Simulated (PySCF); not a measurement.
# C5H3N: magnetic properties

What do calculations give for the magnetic properties of C5H3N (`C#C/C=C/C#N`)?

Programs: PySCF 2.14.0, with routines of our own; each step states its level. All values are computed. Atoms count from 0.

## Step 1: The system as given

9 atoms, charge 0, multiplicity 1; geometry from: GFN2-xTB.

## Step 2: Magnetic properties: GIAO B3LYP/pcSseg-1

What the job is given:

```
{"job": {"kind": "mag", "xc": "B3LYP", "basis": "pcSseg-1", "isotopologues": 2}, "charge": 0, "multiplicity": 1}
C      2.533871     0.372553    -0.161810
C      1.371964     0.077944    -0.068973
C      0.016202    -0.266725     0.045895
C     -0.911630     0.115725    -0.845117
C     -2.263175    -0.241109    -0.713507
N     -3.369022    -0.530720    -0.612473
H      3.548734     0.628528    -0.235317
H     -0.255822    -0.867327     0.905494
H     -0.657561     0.717124    -1.708241
```

With the program's defaults for keys left out, this is: GIAO B3LYP/pcSseg-1 magnetisability, rotational g tensor and spin-rotation constants, non-relativistic, gas phase.

Command:

```sh
OMP_NUM_THREADS=1 python excited_run.py task.json out
```

The driver reads the jobs from task.json and runs them one after another.

The program printed:

```text
coarse grid: 8352 points
cycle   1  E = -246.8531914433  dE =  9.121e-01  |g| = 4.774e-01  |ddm| = 3.198e+00
cycle   2  E = -246.6868470315  dE =  1.663e-01  |g| = 9.818e-01  |ddm| = 1.474e+00
cycle   3  E = -246.9035639738  dE = -2.167e-01  |g| = 1.717e-01  |ddm| = 9.789e-01
cycle   4  E = -246.9104219830  dE = -6.858e-03  |g| = 3.914e-02  |ddm| = 1.535e-01
cycle   5  E = -246.9105976660  dE = -1.757e-04  |g| = 2.962e-02  |ddm| = 4.633e-02
cycle   6  E = -246.9108020246  dE = -2.044e-04  |g| = 6.003e-03  |ddm| = 2.363e-02
cycle   7  E = -246.9108116299  dE = -9.605e-06  |g| = 9.623e-04  |ddm| = 5.740e-03
final grid: 83152 points
cycle   8  E = -246.9608632598  dE = -1.862e-05  |g| = 3.186e-03  |ddm| = 3.306e-02
cycle   9  E = -246.9608634658  dE = -2.060e-07  |g| = 3.059e-03  |ddm| = 6.979e-03
cycle  10  E = -246.9608658396  dE = -2.374e-06  |g| = 8.225e-04  |ddm| = 3.304e-03
cycle  11  E = -246.9608660246  dE = -1.850e-07  |g| = 1.972e-04  |ddm| = 7.853e-04
cycle  12  E = -246.9608660308  dE = -6.188e-09  |g| = 1.271e-04  |ddm| = 2.375e-04
cycle  13  E = -246.9608660345  dE = -3.643e-09  |g| = 3.749e-05  |ddm| = 1.168e-04
cycle  14  E = -246.9608660348  dE = -3.081e-10  |g| = 9.337e-06  |ddm| = 2.860e-05
converged SCF energy = -246.9608660348

Magnetisability tensor (1e-30 J/T^2)
     -827.20      -11.41        4.39
      -11.41     -748.42      -62.09
        4.39      -62.09     -686.74
isotropic -754.12   principal values    -829.02   -785.62   -647.73
isotropic susceptibility -45.414 1e-6 cm^3/mol

Inertial axes            a          b          c
rot. const./GHz     46.3164     1.5019     1.4548
chi total           -49.849    -39.082    -47.311
chi diamagnetic     -93.483   -816.400   -845.934
chi paramagnetic     43.634    777.318    798.623
quadrupole/D A       -6.345      6.254      0.091
g nuclear            0.7216     0.5283     0.5343
g electronic        -0.9494    -0.5485    -0.5458
g total             -0.2278    -0.0202    -0.0115

Spin-rotation constants (kHz, H = +C I.J)
atom  isotope        aa         bb         cc
  5    14N        3.179      0.329      0.338
  6     1H        1.764     -0.168     -0.172
  7     1H       -4.372      0.129     -0.168
  8     1H       -4.473      0.119     -0.173
  0    13C*       7.896      0.470      0.476
  1    13C*       0.285      0.550      0.548
  2    13C*      20.348      0.618      0.203
  3    13C*      18.925      0.533      0.204
  4    13C*       0.957      0.652      0.667
* in the singly substituted isotopologue

Isotopologues: g along a, b, c
2H    at 6,7,8             -0.1584    -0.0195    -0.0111
13C   at 0                 -0.2275    -0.0199    -0.0114
```

Wall time 11 s (1 thread of Intel Xeon Platinum 8488C, shared host); peak memory 0.51 GiB.

From this job:

```csv
quantity,value
magnetisability,-754·10⁻³⁰ J/T²
molar susceptibility,-45.4·10⁻⁶ cm³/mol
"rotational g (a, b, c)","-0.2278, -0.0202, -0.0115"
```

## Step 3: Magnetic properties: GIAO OLYP/3-21G

Settings changed since step 2:

```diff
@@ -1,2 +1,2 @@
-{"job": {"kind": "mag", "xc": "B3LYP", "basis": "pcSseg-1", "isotopologues": 2}, "charge": 0, "multiplicity": 1}
+{"job": {"kind": "mag", "xc": "OLYP", "basis": "3-21G", "scf": {"damp": 0.2}}, "charge": 0, "multiplicity": 1}
 C      2.533871     0.372553    -0.161810
```

Level: GIAO OLYP/3-21G magnetisability, rotational g tensor and spin-rotation constants, non-relativistic, gas phase.

The program printed:

```text
damping 0.20 in the first 6 cycles
final grid: 83152 points
cycle   1  E = -245.4860488869  dE =  7.264e-01  |g| = 4.087e-01  |ddm| = 4.031e+00
cycle   2  E = -245.3760608844  dE =  1.100e-01  |g| = 8.095e-01  |ddm| = 1.234e+00
cycle   3  E = -244.8270484998  dE =  5.490e-01  |g| = 1.709e+00  |ddm| = 2.122e+00
cycle   4  E = -240.3309564105  dE =  4.496e+00  |g| = 3.254e+00  |ddm| = 4.380e+00
cycle   5  E = -224.7648436940  dE =  1.557e+01  |g| = 7.371e+00  |ddm| = 4.455e+01
cycle   6  E = -195.9285551293  dE =  2.884e+01  |g| = 8.240e+00  |ddm| = 4.912e+01
cycle   7  E = -165.6329315321  dE =  3.030e+01  |g| = 7.438e+00  |ddm| = 3.440e+01
cycle   8  E = -188.9302312868  dE = -2.330e+01  |g| = 7.223e+00  |ddm| = 8.873e+01
cycle   9  E = -222.2175704580  dE = -3.329e+01  |g| = 5.111e+00  |ddm| = 8.702e+01
cycle  10  E = -238.8702564337  dE = -1.665e+01  |g| = 3.875e+00  |ddm| = 2.031e+01
cycle  11  E = -231.8540233487  dE =  7.016e+00  |g| = 4.163e+00  |ddm| = 1.243e+01
cycle  12  E = -245.0084173220  dE = -1.315e+01  |g| = 1.255e+00  |ddm| = 1.292e+01
cycle  13  E = -245.0727992098  dE = -6.438e-02  |g| = 1.380e+00  |ddm| = 2.202e+00
cycle  14  E = -245.4451898817  dE = -3.724e-01  |g| = 5.851e-01  |ddm| = 1.654e+00
cycle  15  E = -245.4711212404  dE = -2.593e-02  |g| = 4.511e-01  |ddm| = 6.834e-01
cycle  16  E = -245.5275044899  dE = -5.638e-02  |g| = 8.501e-02  |ddm| = 5.636e-01
cycle  17  E = -245.5296931245  dE = -2.189e-03  |g| = 4.542e-02  |ddm| = 1.373e-01
cycle  18  E = -245.5302256775  dE = -5.326e-04  |g| = 1.160e-02  |ddm| = 5.218e-02
cycle  19  E = -245.5302585381  dE = -3.286e-05  |g| = 2.498e-03  |ddm| = 1.415e-02
cycle  20  E = -245.5302611589  dE = -2.621e-06  |g| = 2.713e-04  |ddm| = 3.847e-03
cycle  21  E = -245.5302611824  dE = -2.353e-08  |g| = 3.214e-05  |ddm| = 3.843e-04
cycle  22  E = -245.5302611828  dE = -3.695e-10  |g| = 5.049e-06  |ddm| = 6.963e-05
converged SCF energy = -245.5302611828

Magnetisability tensor (1e-30 J/T^2)
     -806.20       -6.68        5.88
       -6.68     -760.63      -52.52
        5.88      -52.52     -708.38
isotropic -758.40   principal values    -807.23   -792.69   -675.29
isotropic susceptibility -45.672 1e-6 cm^3/mol

Inertial axes            a          b          c
rot. const./GHz     46.3164     1.5019     1.4548
chi total           -48.542    -40.737    -47.737
chi diamagnetic     -92.092   -813.897   -843.173
chi paramagnetic     43.550    773.160    795.436
quadrupole/D A       -4.940      5.770     -0.830
g nuclear            0.7216     0.5283     0.5343
g electronic        -0.9476    -0.5455    -0.5436
g total             -0.2260    -0.0173    -0.0093

Spin-rotation constants (kHz, H = +C I.J)
atom  isotope        aa         bb         cc
  5    14N        2.670      0.272      0.276
  6     1H        1.660     -0.179     -0.184
  7     1H       -4.463      0.110     -0.182
  8     1H       -4.562      0.102     -0.185
  0    13C*       6.527      0.356      0.360
  1    13C*       0.925      0.419      0.412
  2    13C*      15.537      0.475      0.146
  3    13C*      14.709      0.418      0.149
  4    13C*       1.267      0.505      0.514
* in the singly substituted isotopologue
```

Wall time 7.1 s (1 thread of Intel Xeon Platinum 8488C, shared host); peak memory 0.46 GiB.

From this job:

```
              quantity                      value
       magnetisability            -758·10⁻³⁰ J/T²
  molar susceptibility         -45.7·10⁻⁶ cm³/mol
rotational g (a, b, c)  -0.2260, -0.0173, -0.0093
```

## Step 4: Magnetic properties: GIAO HF/6-31G

Settings changed since step 3:

```diff
@@ -1,2 +1,2 @@
-{"job": {"kind": "mag", "xc": "OLYP", "basis": "3-21G", "scf": {"damp": 0.2}}, "charge": 0, "multiplicity": 1}
+{"job": {"kind": "mag", "xc": "HF", "basis": "6-31G", "scf": {"conv": 1e-08}}, "charge": 0, "multiplicity": 1}
 C      2.533871     0.372553    -0.161810
```

Method: GIAO HF/6-31G magnetisability, rotational g tensor and spin-rotation constants, non-relativistic, gas phase.

The program printed:

```text
final grid: 83152 points
cycle   1  E = -245.2257237103  dE =  1.582e+00  |g| = 5.761e-01  |ddm| = 3.370e+00
cycle   2  E = -245.2830591328  dE = -5.734e-02  |g| = 5.059e-01  |ddm| = 1.255e+00
cycle   3  E = -245.3391405354  dE = -5.608e-02  |g| = 7.524e-02  |ddm| = 5.475e-01
cycle   4  E = -245.3414975282  dE = -2.357e-03  |g| = 1.953e-02  |ddm| = 2.127e-01
cycle   5  E = -245.3416373178  dE = -1.398e-04  |g| = 5.220e-03  |ddm| = 4.193e-02
cycle   6  E = -245.3416505076  dE = -1.319e-05  |g| = 1.845e-03  |ddm| = 1.237e-02
cycle   7  E = -245.3416520946  dE = -1.587e-06  |g| = 5.977e-04  |ddm| = 4.191e-03
cycle   8  E = -245.3416523056  dE = -2.110e-07  |g| = 2.171e-04  |ddm| = 1.329e-03
cycle   9  E = -245.3416523624  dE = -5.684e-08  |g| = 1.278e-04  |ddm| = 4.876e-04
cycle  10  E = -245.3416523855  dE = -2.310e-08  |g| = 6.515e-05  |ddm| = 3.658e-04
cycle  11  E = -245.3416523909  dE = -5.344e-09  |g| = 2.665e-05  |ddm| = 1.934e-04
converged SCF energy = -245.3416523909

Magnetisability tensor (1e-30 J/T^2)
     -865.43       -3.95       -1.44
       -3.95     -804.78      -60.32
       -1.44      -60.32     -748.08
isotropic -806.10   principal values    -866.16   -842.35   -709.77
isotropic susceptibility -48.544 1e-6 cm^3/mol

Inertial axes            a          b          c
rot. const./GHz     46.3164     1.5019     1.4548
chi total           -52.150    -42.755    -50.728
chi diamagnetic     -93.153   -817.360   -846.616
chi paramagnetic     41.002    774.605    795.889
quadrupole/D A       -7.648      7.140      0.507
g nuclear            0.7216     0.5283     0.5343
g electronic        -0.8922    -0.5466    -0.5439
g total             -0.1706    -0.0183    -0.0096

Spin-rotation constants (kHz, H = +C I.J)
atom  isotope        aa         bb         cc
  5    14N        3.100      0.303      0.320
  6     1H        1.648     -0.179     -0.184
  7     1H       -4.588      0.121     -0.181
  8     1H       -4.679      0.107     -0.183
  0    13C*       7.218      0.391      0.393
  1    13C*      -2.419      0.445      0.454
  2    13C*      18.808      0.552      0.129
  3    13C*      17.133      0.469      0.136
  4    13C*      -1.216      0.577      0.600
* in the singly substituted isotopologue
```

It took 1.9 s on 1 thread of Intel Xeon Platinum 8488C, shared host; peak memory 0.46 GiB.

From this job:

```
              quantity                      value
       magnetisability            -806·10⁻³⁰ J/T²
  molar susceptibility         -48.5·10⁻⁶ cm³/mol
rotational g (a, b, c)  -0.1706, -0.0183, -0.0096
```

## Step 5: Magnetic properties side by side

```
              level  ξ (10⁻³⁰ J/T²)     g(a)     g(b)  gap (eV)  functions   time
GIAO B3LYP/pcSseg-1            -754  -0.2278  -0.0202      4.97        117   11 s
    GIAO OLYP/3-21G            -758  -0.2260  -0.0173      3.72         60  7.1 s
      GIAO HF/6-31G            -806  -0.1706  -0.0183     11.32         60  1.9 s
```

## Step 6: What came out

| quantity | value |
| --- | --- |
| magnetisability (step 2, GIAO B3LYP/pcSseg-1) | -754·10⁻³⁰ J/T² |
| molar susceptibility (step 2, GIAO B3LYP/pcSseg-1) | -45.4·10⁻⁶ cm³/mol |
| rotational g (a, b, c) (step 2, GIAO B3LYP/pcSseg-1) | -0.2278, -0.0202, -0.0115 |
| magnetisability over the levels | -806 to -754·10⁻³⁰ J/T² |

In words: The magnetisability spreads by 6.7 % over 3 levels, from GIAO HF/6-31G (1.9 s) to GIAO B3LYP/pcSseg-1 (11 s); the runs took 1.9 s to 11 s. Vibrational averaging and real surroundings are missing from these values.
